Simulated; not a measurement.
HgS (P3₂21, No. 154) was calculated with r²SCAN+SOC (plane waves, PAW).

Numerical settings: plane-wave cutoff 560 eV, 12×12×4 k mesh (along the axes of the cell as run), Fermi–Dirac smearing 0.01 eV, PAW data made under PBE.

Cell (relaxed at this level):

```xyz
6
Lattice="2.1385 -3.7040 0.0000 2.1385 3.7040 0.0000 0.0000 0.0000 9.6147" Properties=species:S:1:pos:R:3 pbc="T T T"
Hg     1.6027    -2.7759     6.4098
Hg     1.6027     2.7759     3.2049
Hg     1.0717     0.0000     0.0000
S      0.9998    -1.7318     1.6025
S      0.9998     1.7318     8.0123
S      2.2774     0.0000     4.8074
```

**Question.** What does this level give for the bulk modulus B0, band gap and smallest direct gap on the k points sampled?

**Answer.** 
- bulk modulus B0 = 16.1 GPa
- band gap = 2.01 eV (indirect)
- smallest direct gap on the k points sampled = 2.06 eV

Note: the volume lies 8 % above that of the published cell; the bulk modulus comes from volumes at which shape and atoms were relaxed.

It cost very roughly 6 core-hours of CPU time.

The program is a quantum-chemistry and plane-wave code.
